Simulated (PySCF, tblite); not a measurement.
# C₄H₉N: protonation, part 2 of 3

tblite 0.8.0 and PySCF 2.14.0. Atoms count from 0. The steps go on from the part before.

## 8. Vibrational analysis with GFN2-xTB

What the job is given:

```
{"job": {"kind": "ir", "xc": "GFN2-xTB", "basis": "xTB"}, "charge": 1, "multiplicity": 1}
C     -0.891908     1.418748    -0.576742
C     -0.463895     0.216789    -0.226170
C     -1.310535    -0.793473     0.486318
C      0.940389    -0.229755    -0.549407
N      1.719446    -0.436407     0.719527
H     -1.898921     1.735882    -0.374073
H     -0.267721     2.126303    -1.094761
H     -2.342130    -0.459229     0.523689
H     -0.984832    -0.947108     1.516292
H     -1.284169    -1.752235    -0.028607
H      0.923470    -1.178313    -1.090692
H      1.453258     0.516993    -1.155836
H      1.765941     0.447310     1.243339
H      2.673879    -0.764908     0.529727
H      1.229275    -1.132238     1.298290
```

The program printed:

```text
mode    cm-1     km/mol
  1      13.0      7.50
  2     124.0      3.38
  3     193.3      2.60
  4     236.1     21.04
  5     396.0      1.10
  6     421.3      1.16
  7     516.7     10.18
  8     703.6      1.19
  9     809.6     22.72
 10     830.8     32.66
 11     934.6     24.97
 12     937.7     12.37
 13     956.7     26.46
 14     973.3     25.62
 15    1011.2     24.21
 16    1046.7     16.28
 17    1069.0      1.36
 18    1214.6     19.64
 19    1253.3     17.59
 20    1291.8     14.23
 21    1352.9    204.67
 22    1398.0     10.77
 23    1414.7     24.97
 24    1422.2     84.95
 25    1437.9     49.23
 26    1442.4     37.32
 27    1468.4      6.11
 28    1482.6     17.51
 29    1721.8     11.79
 30    2987.3     27.42
 31    3004.9      1.26
 32    3029.9      8.12
 33    3032.8      5.40
 34    3085.1      1.82
 35    3119.9      3.76
 36    3156.0      5.69
 37    3223.1     91.94
 38    3245.6     62.90
 39    3256.9     58.86
ZPE 354.186  H(298)-E 374.927  G(298)-E 274.458 kJ/mol  S 336.98 J/(mol K)
```

Which atoms move in the most intense modes:

```
cm⁻¹  km/mol                                   atoms
 831    32.7  H12 26 %, H10 16 %, H14 14 %, H11 10 %
1353   204.7   H14 29 %, H13 27 %, H12 23 %, N4 13 %
1422    85.0            H13 45 %, H14 18 %, H12 18 %
1438    49.2                      H12 44 %, H14 32 %
1442    37.3                      H10 38 %, H11 38 %
3223    91.9                                H14 90 %
3246    62.9                                H12 88 %
3257    58.9                                H13 91 %
```

## 9. Optimising the geometry at PBE0-D3(BJ)/def2-SVP

This step treats C4H10N+, `C=C(C)C[NH3+]`.

The job, as its differences from that of step 8:

```diff
@@ -1,2 +1,2 @@
-{"job": {"kind": "ir", "xc": "GFN2-xTB", "basis": "xTB"}, "charge": 1, "multiplicity": 1}
+{"job": {"xc": "PBE0", "basis": "def2-SVP", "d3": "d3bj", "grid": 1, "kind": "geom"}, "charge": 1, "multiplicity": 1}
 C     -0.891908     1.418748    -0.576742
```

The program printed:

```text
step   0  E = -212.52876368  max force = 0.016717
step   1  E = -212.53076307  max force = 0.002654
step   2  E = -212.53078917  max force = 0.000587
step   3  E = -212.53082905  max force = 0.001415
step   4  E = -212.53084357  max force = 0.000405
optimisation converged
```

It took 38 s on 1 thread of Arm Neoverse N1, shared host; peak memory 0.52 GiB.

Along the way:

```
step  energy from step 0 (eV)  largest force component (eV/Å)
   0                   0.0000                          0.8596
   1                  -0.0544                          0.1365
   2                  -0.0551                          0.0302
   3                  -0.0562                          0.0728
   4                  -0.0566                          0.0208
```

Close pairs (by a distance rule), those that changed most:

```
  bond  before (Å)  after (Å)  change (Å)
 C0–H5       1.075      1.093      +0.018
 C0–H6       1.076      1.094      +0.017
 C0–C1       1.323      1.338      +0.015
 C2–H8       1.091      1.105      +0.014
 C2–H9       1.089      1.102      +0.014
 C2–H7       1.085      1.097      +0.012
 C3–N4       1.503      1.513      +0.010
C3–H10       1.092      1.101      +0.009
```

The end geometry stands in the next job.

```
                         at the end point                value
  point group (found at 0.08 Å tolerance)                   C1
rotational constants (GHz, main isotopes)  7.091, 3.717, 2.824
```

## 10. Harmonic vibrations (C₄H₁₀N+, C=C(C)C[NH3+]): PBE0-D3(BJ)/def2-SVP

What the job is given:

```
{"job": {"xc": "PBE0", "basis": "def2-SVP", "d3": "d3bj", "grid": 2, "kind": "hessian"}, "charge": 1, "multiplicity": 1}
C     -0.897006     1.379044    -0.649060
C     -0.469049     0.177330    -0.244649
C     -1.339098    -0.836184     0.440755
C      0.951116    -0.225284    -0.514875
N      1.720904    -0.348662     0.781632
H     -1.932121     1.691988    -0.491970
H     -0.241475     2.082838    -1.169635
H     -2.365180    -0.463818     0.552636
H     -0.988152    -1.090577     1.457509
H     -1.381059    -1.776709    -0.132674
H      1.021919    -1.209514    -1.003114
H      1.485390     0.512923    -1.126638
H      1.726800     0.548547     1.285060
H      2.696127    -0.638985     0.634998
H      1.283058    -1.038293     1.406683
```

The program printed:

```text
coarse grid: 11608 points
cycle   1  E = -212.4641322284  dE =  6.087e-01  |g| = 3.554e-01  |ddm| = 3.631e+00
cycle   2  E = -212.4587778871  dE =  5.354e-03  |g| = 4.161e-01  |ddm| = 1.078e+00
cycle   3  E = -212.5042080664  dE = -4.543e-02  |g| = 7.151e-02  |ddm| = 5.130e-01
cycle   4  E = -212.5050535404  dE = -8.455e-04  |g| = 4.216e-02  |ddm| = 1.014e-01
cycle   5  E = -212.5055100807  dE = -4.565e-04  |g| = 6.855e-03  |ddm| = 4.347e-02
cycle   6  E = -212.5055201561  dE = -1.008e-05  |g| = 2.207e-03  |ddm| = 7.673e-03
cycle   7  E = -212.5055212254  dE = -1.069e-06  |g| = 3.546e-04  |ddm| = 1.957e-03
final grid: 109544 points
cycle   8  E = -212.5308263158  dE = -3.257e-05  |g| = 7.844e-03  |ddm| = 2.644e-02
cycle   9  E = -212.5308235564  dE =  2.759e-06  |g| = 8.690e-03  |ddm| = 1.554e-02
cycle  10  E = -212.5308420172  dE = -1.846e-05  |g| = 1.070e-03  |ddm| = 8.201e-03
cycle  11  E = -212.5308423006  dE = -2.835e-07  |g| = 2.224e-04  |ddm| = 1.169e-03
cycle  12  E = -212.5308423122  dE = -1.154e-08  |g| = 8.374e-05  |ddm| = 2.454e-04
cycle  13  E = -212.5308423137  dE = -1.565e-09  |g| = 1.601e-05  |ddm| = 8.215e-05
cycle  14  E = -212.5308423138  dE = -5.690e-11  |g| = 2.027e-06  |ddm| = 1.919e-05
converged SCF energy = -212.5308423138

mode    cm-1
  1      68.8
  2     157.3
  3     218.1
  4     243.1
  5     399.9
  6     430.0
  7     539.3
  8     722.3
  9     802.2
 10     851.2
 11     920.1
 12     979.9
 13     983.6
 14     991.3
 15    1039.9
 16    1086.2
 17    1108.1
 18    1295.4
 19    1326.7
 20    1389.1
 21    1405.3
 22    1428.9
 23    1450.2
 24    1456.0
 25    1469.3
 26    1483.1
 27    1615.0
 28    1630.6
 29    1749.4
 30    3036.8
 31    3103.6
 32    3117.8
 33    3175.6
 34    3188.1
 35    3188.5
 36    3281.7
 37    3420.5
 38    3514.1
 39    3523.1
ZPE 369.589  H(298)-E 389.515  G(298)-E 291.936 kJ/mol  S 327.28 J/(mol K)
```

It took 7.5 min on 1 thread of Arm Neoverse N1, shared host; peak memory 1.8 GiB.

Zero-point energy 369.59 kJ/mol (xTB gave 354.19).

## 11. Single point (C4H10N+, C=C(C)C[NH3+]): wB97X-D3(BJ)/def2-TZVP

Geometry: PBE0-D3(BJ)/def2-SVP.

The job, as its differences from that of step 10:

```diff
@@ -1,2 +1,2 @@
-{"job": {"xc": "PBE0", "basis": "def2-SVP", "d3": "d3bj", "grid": 2, "kind": "hessian"}, "charge": 1, "multiplicity": 1}
+{"job": {"kind": "sp", "xc": "wB97X", "basis": "def2-TZVP", "d3": "d3bj", "grid": 2}, "charge": 1, "multiplicity": 1}
 C     -0.897006     1.379044    -0.649060
```

The program printed:

```text
coarse grid: 11608 points
cycle   1  E = -213.0871440635  dE =  8.991e-01  |g| = 4.035e-01  |ddm| = 2.545e+00
cycle   2  E = -213.1192442087  dE = -3.210e-02  |g| = 3.248e-01  |ddm| = 7.312e-01
cycle   3  E = -213.1409135518  dE = -2.167e-02  |g| = 4.633e-02  |ddm| = 1.964e-01
cycle   4  E = -213.1414934851  dE = -5.799e-04  |g| = 1.839e-02  |ddm| = 8.950e-02
cycle   5  E = -213.1415687735  dE = -7.529e-05  |g| = 5.034e-03  |ddm| = 2.202e-02
cycle   6  E = -213.1415779902  dE = -9.217e-06  |g| = 1.754e-03  |ddm| = 9.776e-03
final grid: 109544 points
cycle   7  E = -213.1224013608  dE = -5.378e-05  |g| = 3.186e-03  |ddm| = 4.752e-02
cycle   8  E = -213.1224028160  dE = -1.455e-06  |g| = 2.295e-03  |ddm| = 5.490e-03
cycle   9  E = -213.1224039896  dE = -1.174e-06  |g| = 4.284e-04  |ddm| = 1.583e-03
cycle  10  E = -213.1224040373  dE = -4.771e-08  |g| = 2.200e-04  |ddm| = 5.788e-04
cycle  11  E = -213.1224040488  dE = -1.157e-08  |g| = 2.685e-05  |ddm| = 2.138e-04
cycle  12  E = -213.1224040493  dE = -5.033e-10  |g| = 1.010e-05  |ddm| = 9.053e-05
converged SCF energy = -213.1224040493
```

Run time: 22 s. Hardware: 1 thread of Arm Neoverse N1, shared host; peak memory 0.73 GiB.

## 12. Geometry optimisation with GFN2-xTB

This step treats C4H10N+, `C[C+](C)CN`.

What the job is given:

```
{"job": {"kind": "relax", "xc": "GFN2-xTB", "basis": "xTB"}, "charge": 1, "multiplicity": 1}
C     -0.916700     1.399800    -0.664900
C     -0.471000     0.236300    -0.260700
C     -1.275400    -0.777100     0.511500
C      0.970600    -0.154700    -0.509100
N      1.657900    -0.460000     0.769400
H     -1.983700     1.698400    -0.498800
H     -0.293700     2.119100    -1.207900
H     -2.281500    -0.370200     0.746900
H     -0.774800    -1.066600     1.438500
H     -1.419300    -1.696100    -0.078400
H      0.967800    -1.100500    -1.097100
H      1.445000     0.603200    -1.115200
H      1.783100     0.405100     1.304900
H      2.593500    -0.841000     0.570700
H     -1.245300     0.942400    -1.553500
```

The program printed:

```text
step      E/eV     max force
  0    -436.71582    7.132
  1    -437.18217    3.498
  2    -437.40037    1.963
  3    -437.63978    1.497
  4    -437.71517    1.121
  5    -437.79288    0.662
  6    -437.81537    0.518
  7    -437.83266    0.513
  8    -437.84689    0.484
  9    -437.86424    0.426
 10    -437.88237    0.489
 11    -437.89751    0.386
 12    -437.90661    0.243
 13    -437.91076    0.162
 14    -437.91297    0.155
 15    -437.91522    0.153
 16    -437.91808    0.151
 17    -437.92142    0.156
 18    -437.92500    0.171
 19    -437.92894    0.184
 20    -437.93304    0.175
 21    -437.93667    0.136
 22    -437.93948    0.119
 23    -437.94193    0.128
 24    -437.94476    0.144
 25    -437.94797    0.146
 26    -437.95069    0.101
 27    -437.95259    0.117
 28    -437.95423    0.112
 29    -437.95641    0.140
 30    -437.95934    0.143
 31    -437.96243    0.131
 32    -437.96525    0.129
 33    -437.96832    0.126
 34    -437.97250    0.174
 35    -437.97762    0.195
 36    -437.98233    0.179
 37    -437.98584    0.146
 38    -437.98899    0.138
 39    -437.99366    0.195
 40    -438.00125    0.248
 41    -438.01114    0.252
 42    -438.01856    0.382
 43    -438.02004    0.384
 44    -438.03177    0.234
 45    -438.03812    0.178
 46    -438.04509    0.191
 47    -438.04957    0.170
 48    -438.05421    0.190
 49    -438.05946    0.210
 50    -438.06509    0.210
 51    -438.07203    0.234
 52    -438.07842    0.166
 53    -438.08488    0.162
 54    -438.08853    0.141
 55    -438.09250    0.142
 56    -438.09533    0.177
 57    -438.09895    0.155
 58    -438.10447    0.134
 59    -438.11014    0.162
 60    -438.11731    0.194
 61    -438.12324    0.225
 62    -438.13040    0.263
 63    -438.13268    0.469
 64    -438.14324    0.204
 65    -438.15070    0.201
 66    -438.17052    0.163
 67    -438.17780    0.188
 68    -438.18333    0.185
 69    -438.18458    0.281
 70    -438.18744    0.122
 71    -438.18964    0.097
 72    -438.19274    0.085
 73    -438.19558    0.132
 74    -438.19721    0.117
 75    -438.19976    0.188
 76    -438.20472    0.200
 77    -438.21094    0.314
 78    -438.21527    0.177
 79    -438.21753    0.244
 80    -438.21998    0.114
 81    -438.22075    0.075
 82    -438.22176    0.079
 83    -438.22256    0.084
 84    -438.22364    0.071
 85    -438.22441    0.056
 86    -438.22488    0.042
 87    -438.22519    0.044
 88    -438.22555    0.051
 89    -438.22596    0.051
 90    -438.22643    0.061
 91    -438.22696    0.072
 92    -438.22755    0.070
 93    -438.22813    0.054
 94    -438.22861    0.047
 95    -438.22901    0.043
 96    -438.22943    0.047
 97    -438.22989    0.054
 98    -438.23039    0.050
 99    -438.23093    0.055
100    -438.23150    0.046
101    -438.23205    0.056
102    -438.23255    0.067
103    -438.23310    0.057
104    -438.23364    0.055
105    -438.23422    0.045
106    -438.23472    0.060
107    -438.23517    0.077
108    -438.23552    0.066
109    -438.23602    0.054
110    -438.23644    0.056
111    -438.23677    0.056
112    -438.23688    0.019
113    -438.23694    0.023
114    -438.23696    0.016
115    -438.23699    0.008
```

The steps of the relaxation: (not every step is listed)

```
step  energy from step 0 (eV)  largest force (eV/Å)
   0                   0.0000                7.1324
   1                  -0.4663                3.4980
   2                  -0.6846                1.9634
   3                  -0.9240                1.4974
   4                  -0.9993                1.1212
   5                  -1.0771                0.6619
   6                  -1.0995                0.5178
   7                  -1.1168                0.5126
   8                  -1.1311                0.4842
  18                  -1.2092                0.1715
  28                  -1.2384                0.1122
  38                  -1.2732                0.1384
  48                  -1.3384                0.1903
  58                  -1.3886                0.1343
  68                  -1.4675                0.1853
  78                  -1.4994                0.1766
  88                  -1.5097                0.0513
  98                  -1.5146                0.0502
 108                  -1.5197                0.0660
 110                  -1.5206                0.0556
 111                  -1.5209                0.0557
 112                  -1.5211                0.0188
 113                  -1.5211                0.0234
 114                  -1.5211                0.0160
 115                  -1.5212                0.0085
```

Distances of close pairs at the start and the end, largest changes first:

```
  bond  before (Å)  after (Å)  change (Å)
 C0–C1       1.310      1.454      +0.144
 C1–C2       1.507      1.448      -0.059
 C3–N4       1.483      1.425      -0.058
 C1–C3       1.514      1.460      -0.054
C0–H14       1.052      1.095      +0.043
C3–H11       1.080      1.111      +0.031
 C0–H5       1.120      1.094      -0.027
 C2–H7       1.111      1.086      -0.024
```

The final coordinates are the input of the step that follows.

## 13. Harmonic vibrations with GFN2-xTB

What the job is given:

```
{"job": {"kind": "ir", "xc": "GFN2-xTB", "basis": "xTB"}, "charge": 1, "multiplicity": 1}
C     -1.115559     1.204432    -1.109767
C     -0.422641     0.243350    -0.266436
C     -1.146909    -0.575445     0.683355
C      1.024242     0.076504    -0.369791
N      1.588487    -0.942441     0.451680
H     -1.728511     1.875506    -0.501355
H     -0.456590     1.783520    -1.750866
H     -2.226194    -0.517977     0.574953
H     -0.885794    -0.286940     1.707810
H     -0.778302    -1.605904     0.607809
H      1.265172    -0.139957    -1.423168
H      1.465802     1.084465    -0.217199
H      1.454389    -0.813685     1.445378
H      2.563275    -1.120899     0.255574
H     -1.844509     0.673729    -1.731630
```

The program printed:

```text
mode    cm-1     km/mol
  1     110.7      1.17
  2     158.2     11.75
  3     221.5      5.12
  4     237.8     15.45
  5     326.9     15.17
  6     373.2      7.63
  7     385.0     10.41
  8     515.5      2.93
  9     659.8      6.08
 10     762.3    281.12
 11     822.8      2.90
 12     837.9     18.05
 13     967.3     42.96
 14     977.1     33.76
 15     983.6     21.21
 16    1073.9     12.71
 17    1117.2     35.82
 18    1162.6    108.09
 19    1234.8     67.87
 20    1270.1    266.39
 21    1297.5    276.33
 22    1327.8     33.30
 23    1332.5     68.73
 24    1362.0     25.98
 25    1380.4     21.13
 26    1388.0     32.65
 27    1442.8     21.62
 28    1455.8     33.07
 29    1525.0     56.88
 30    2736.1      4.00
 31    2878.3     15.59
 32    2918.3     17.95
 33    2941.9     19.53
 34    2961.6     32.14
 35    2983.2     26.90
 36    3065.0      2.84
 37    3069.3      1.81
 38    3435.6     18.91
 39    3472.1     29.06
ZPE 341.961  H(298)-E 363.133  G(298)-E 263.818 kJ/mol  S 333.10 J/(mol K)
```

The strongest bands and the atoms that carry them (share of the mass-weighted mode):

```
cm⁻¹  km/mol                                atoms
 762   281.1          H13 40 %, H12 32 %, N4 16 %
 967    43.0            H7 24 %, H9 20 %, C2 18 %
1163   108.1                     C3 43 %, N4 28 %
1235    67.9                    H10 32 %, C1 20 %
1270   266.4          H10 35 %, H11 34 %, C3 11 %
1298   276.3            H9 22 %, C1 19 %, H8 11 %
1332    68.7  H9 21 %, H5 20 %, H14 18 %, H8 17 %
1525    56.9                   H13 46 %, H12 44 %
```

## 14. Relaxing the molecule at PBE0-D3(BJ)/def2-SVP

This step treats C₄H₁₀N+, `C[C+](C)CN`.

The job, as its differences from that of step 13:

```diff
@@ -1,2 +1,2 @@
-{"job": {"kind": "ir", "xc": "GFN2-xTB", "basis": "xTB"}, "charge": 1, "multiplicity": 1}
+{"job": {"xc": "PBE0", "basis": "def2-SVP", "d3": "d3bj", "grid": 1, "kind": "geom"}, "charge": 1, "multiplicity": 1}
 C     -1.115559     1.204432    -1.109767
```

The program printed:

```text
step   0  E = -212.49401481  max force = 0.015379
step   1  E = -212.49676695  max force = 0.004198
step   2  E = -212.49701462  max force = 0.000805
step   3  E = -212.49716298  max force = 0.001486
step   4  E = -212.49718439  max force = 0.000599
step   5  E = -212.49718901  max force = 0.000152
optimisation converged
```

It took 47 s on 1 thread of Arm Neoverse N1, shared host; peak memory 0.53 GiB.

The steps of the relaxation:

```
step  energy from step 0 (eV)  largest force component (eV/Å)
   0                   0.0000                          0.7908
   1                  -0.0749                          0.2159
   2                  -0.0816                          0.0414
   3                  -0.0857                          0.0764
   4                  -0.0862                          0.0308
   5                  -0.0864                          0.0078
```

Close pairs (by a distance rule), those that changed most:

```
  bond  before (Å)  after (Å)  change (Å)
 C2–H8       1.096      1.112      +0.016
 C0–H5       1.094      1.107      +0.013
C3–H10       1.102      1.114      +0.012
C0–H14       1.095      1.107      +0.012
 C2–H9       1.097      1.108      +0.011
 C0–H6       1.087      1.097      +0.010
 C2–H7       1.086      1.096      +0.010
 C1–C3       1.460      1.469      +0.009
```

The final coordinates are the input of the step that follows.

```
                         at the end point                value
  point group (found at 0.08 Å tolerance)                   C1
rotational constants (GHz, main isotopes)  8.157, 3.649, 2.671
```

(Continued in part 3 of 3.)
